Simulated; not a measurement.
# Cost against result

Saddle point of CH$_{2}$ClF$_{2}$, doublet (CHClF₂ ([F][CH]([F])[Cl]) + H → CHF₂ ([F][CH][F]) + HCl; bonds formed: Cl1–H5; bonds broken: Cl1–C2), PBE0-D4/def2-TZVP structure:

```xyz
6
angstrom
Cl -0.6708 0.8844 -0.4066
C 0.3442 -0.5920 0.2362
F 1.4034 -0.7463 -0.5419
F 0.7374 -0.3270 1.4717
H -1.4979 2.2402 -0.9578
H -0.3162 -1.4591 0.1984
```

Barriers are electronic and count from the start structure reached by relaxing down the imaginary mode. Spin–orbit coupling is left out.

Computed with an electronic-structure code (basis: as named in each row); correlated methods freeze the cores; orbitals are unrestricted. B3LYP uses VWN-RPA correlation. Extrapolation: Hartree–Fock as exp(−7.88 √X), correlation as X^−2.97.

Times are rough, for one single point on 4 threads of a shared host (Oxide Virtual Turin-like).

The estimate by CCSD(T) at an estimated basis limit (MP2 extrapolated from triple and quadruple zeta, plus CCSD(T) − MP2 in triple zeta) is 10.44 kcal/mol.

| method | basis | time (s) | barrier (kcal/mol) | method less estimate |
| --- | --- | --- | --- | --- |
| HF | STO-3G | under 1 | 19.71 | 9.27 |
| PBE-D4 | STO-3G | under 1 | -3.28 | -13.72 |
| SPW92 | def2-SVP | under 1 | -0.24 | -10.69 |
| PBE-D4 | def2-SVP | under 1 | 5.06 | -5.39 |
| B3LYP-D4 | 6-31G | under 1 | 5.89 | -4.56 |
| PBE0-D4 | def2-SVP | under 1 | 8.86 | -1.59 |
| SPW92 | def2-TZVPP | 1 | -1.96 | -12.40 |
| BLYP-D4 | def2-TZVPP | 1 | 2.36 | -8.08 |
| PBE-D4 | def2-TZVPP | 2 | 3.52 | -6.92 |
| B3LYP-D4 | def2-TZVPP | 2 | 5.25 | -5.19 |
| PBE0-D4 | def2-TZVPP | 2 | 7.18 | -3.27 |
| wB97M-V | def2-SVP | 2 | 12.20 | 1.76 |
| r2SCAN-D4 | def2-TZVPP | 2 | 2.90 | -7.55 |
| BHLYP-D4 | def2-TZVPP | 2 | 9.34 | -1.10 |
| CAM-B3LYP-D4 | def2-TZVPP | 2 | 7.65 | -2.80 |
| r2SCAN0-D4 | def2-TZVPP | 3 | 5.28 | -5.17 |
| B2PLYP | def2-TZVPP | 3 | 8.76 | -1.69 |
| PBE-QIDH | def2-TZVPP | 3 | 11.51 | 1.06 |
| B97M-V | def2-TZVPP | 3 | 8.19 | -2.26 |
| CCSD(T) | def2-SVP | 4 | 15.80 | 5.36 |
| RPA on PBE | def2-TZVPP | 4 | 11.51 | 1.07 |
| wB97M-V | def2-TZVPP | 4 | 11.24 | 0.80 |
| wB97X-V | def2-TZVPP | 4 | 11.71 | 1.27 |
| MP2 | def2-QZVPP | 6 | 15.14 | 4.70 |
| CCSD(T) | def2-TZVPP | 60 | 11.44 | 0.99 |

All methods are single points on the PBE0-D4 structures; a negative value means that the method puts the saddle structure below the start.

T1 diagnostic: at most 0.017. ⟨S²⟩ of the unrestricted Hartree–Fock references: 0.75 to 0.82 (a pure state has 0.75). The unrestricted reference is spin-contaminated, which hurts MP2 most.

Labels in which every atom is bracketed show which atoms are joined, not bond orders.
